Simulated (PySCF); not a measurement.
A species of formula C3H7F has this rotational fingerprint, computed with PBE0-D3(BJ)/def2-TZVP geometry optimisation, gas phase (PySCF 2.14.0):

- Rotational constants: A = 27437, B = 3775, C = 3538 MHz
- Dipole components: |μa| = 1.83 D, |μb| = 0.56 D, |μc| = 0.00 D
- Inertial defect: -9.44 u·Å²
- κ: -0.98

Question: Which candidate fits, each taken in the one conformer that was computed?
A. `[CH3:1][CH2:2][CH2:3][F:4]` with C1–C2–C3–F4 180° (1-fluoropropane)
B. `C(F)(C)C`

Answer: A. It is CCCF, a near-prolate asymmetric top, point group Cs. The candidates at the same level (rigid rotor, commonest isotopes):

| SMILES | A (MHz) | B (MHz) | C (MHz) | μa (D) | μb (D) | μc (D) | Δ (u·Å²) | point group | rotor |
| --- | --- | --- | --- | --- | --- | --- | --- | --- | --- |
| CCCF | 27437 | 3775 | 3538 | 1.83 | 0.56 | 0.00 | -9.44 | Cs | near-prolate asymmetric top |
| CC(C)F | 8758 | 8181 | 4830 | 0.00 | 1.82 | 0.52 | -14.84 | Cs | asymmetric top |

`CC(C)F` has B 117 % too high. In the right answer the mirror of this Cs structure is the ab plane, so μc vanishes by symmetry. No structure here is proved a minimum.

Cost: of two timed runs behind this (PBE0-D3(BJ)/def2-TZVP geometry optimisation; inputs of 11 atoms), the shorter took 21 s of wall time and the longer 89 s, on one thread of Arm Neoverse V1 or Intel Xeon 6975P-C. The hosts were shared with other jobs, which can slow a run.
